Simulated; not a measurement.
## C3H6O, singlet: the ladder up to RCCSDT(Q)

Geometry: MP2(full)/6-31G*, from the G2/97 set.

```xyz
10

O     0.0000    0.0000    1.3217
C     0.0000    0.0000    0.0952
C     0.0000    1.2855   -0.7002
C     0.0000   -1.2855   -0.7002
H     0.0000    2.1349   -0.0173
H     0.0000   -2.1349   -0.0173
H    -0.8811    1.3315   -1.3479
H     0.8811    1.3315   -1.3479
H     0.8811   -1.3315   -1.3479
H    -0.8811   -1.3315   -1.3479
```

Basis 6-31G* (Cartesian d functions). Only valence electrons are correlated (noble-gas cores frozen), which leaves 24 electrons in 68 orbitals. R marks a restricted (for open shells ROHF) determinant. Active spaces: frontier = (8e, 8o) about the gap.

Full CI isn't at hand for all of this; RCCSDT(Q) serves as the reference, and is uncertain by about the last step of the cluster series.

The UHF ⟨S²⟩ is 0.000 and the T1 diagnostic (RCCSD) is 0.0136. The largest doubles amplitude (RCCSD) is 0.095.

```
   level  E − E(RHF) (eV)
    RMP2         -15.3478
   RCCSD         -16.3164
RCCSD(T)         -16.8219
```

Question: Estimate how far RCCSDT(Q) in 6-31G* lies from RCCSD(T). The table doesn't fix it; the size of (T) and the diagnostics are the guide.

Answer: RCCSDT(Q) in 6-31G* lies 1.45 kcal/mol below RCCSD(T), which is 12 % of the (T) step (-11.66 kcal/mol). The diagnostics are small and the rest is a small part of (T), but (T) is large here. The miss exceeds 1 kcal/mol.

The other levels:

| level | E − E(RCCSDT(Q)) (kcal/mol) | share of correlation (%) | wall time |
| --- | --- | --- | --- |
| CISD | 64.31 | 83.48 | 17 s |
| BCCD(T) | 1.32 | 99.66 | 3 s |
| RCCSDT | 0.84 | 99.78 | – |

The correlation energy at RCCSDT(Q), counted from RHF, is -16.885 eV. That run took 30 s on 2 threads of AMD EPYC 7R13 with a shared H100 80 GB, shared host.

Run but not shown, since their state or frozen core can't be matched to the reference's or they repeat it: CASSCF (frontier space), MRCISD (frontier space), MRCISD+Q (frontier space).

Times hold each run's SCF and search for its determinant on a shared host, so for small cases they say little of a method's own cost; they ran on 1 thread of AMD EPYC 7R13.

Atomization energy (electronic, same basis, no zero-point term; atoms at the same level, unrestricted beside the R rows where the molecule is a closed shell, with restricted open-shell steps beyond CCSDT(Q)) at RCCSDT(Q): 3767.7 kJ/mol. Errors of other levels:

```csv
level,error (kJ/mol)
RHF,-764.2
RMP2,53.9
CISD,-248.3
RCCSD,-42.3
RCCSD(T),-3.2
BCCD(T),-1.9
RCCSDT,-3.3
```

This basis is far from its limit, so the value isn't to be set against a measured one. Truncated CI isn't size-consistent, which counts against it in atomization.
